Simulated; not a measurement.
Job for the program: R-B3LYP/def2-TZVPPD on C2H3N (SMILES CC#N). Files ending in .json are basis or fitting sets from the Basis Set Exchange.

Input:
```yaml
crystal:
  periodic: [false, false, false]
  atoms:
    - {symbol: C, position_ang: [0.83021832, -0.15009012, 4.63601023]}
    - {symbol: C, position_ang: [0.46010327, -0.03539093, 3.23570329]}
    - {symbol: N, position_ang: [0.17010732, 0.05454758, 2.12883207]}
    - {symbol: H, position_ang: [1.23913666, -1.14113514, 4.83354770]}
    - {symbol: H, position_ang: [1.58238751, 0.59850805, 4.88551818]}
    - {symbol: H, position_ang: [-0.04455499, 0.00359015, 5.26811276]}
basis:
  gaussian:
    orbitals: def2-TZVPPD.json
hamiltonian:
  xc: {name: B3LYP}
scf: {lower_state_search: off}
```

It printed:

```
WARN dft: RAYON_NUM_THREADS=1 ignored (pool sized by the plan → 1); use --threads N
Functional definition: B3LYP
these checks for a lower state are left out or cut short: stability, starts, cluster_reference, orbital_swaps, neighbouring_geometries, increment
integrals: 0.04 GiB planned
704 factors; their error is unknown
mean field: 0.54 GiB planned
mean field evaluation 1: about -3607.7112 eV, gradient 5.5e1 eV
mean field evaluation 2: about -3602.9321 eV, gradient 7.0e1 eV
mean field evaluation 4: about -3613.9835 eV, gradient 2.2e0 eV
mean field evaluation 8: about -3613.9951 eV, gradient 3.2e-2 eV
mean field evaluation 16: about -3613.9892 eV, gradient 6.1e-6 eV
mean field -3613.98919158 eV, -132.8116531406 hartree, gradient 6.1e-6 eV, S^2 0.000000; 0 other end points of the search recorded, 0 dependent functions left out
reference -3613.98940268 eV, -132.8116608983 hartree; 11, 11 occupied and 151, 151 virtual orbitals, 704 factors
Total energy: -3613.98940268 eV, -132.8116608983 hartree
Checks for a lower state left out: stability, starts, cluster_reference, orbital_swaps, neighbouring_geometries, increment
```

Self-consistency was reached.

Cost: about 1.7 core-seconds (a rough figure).
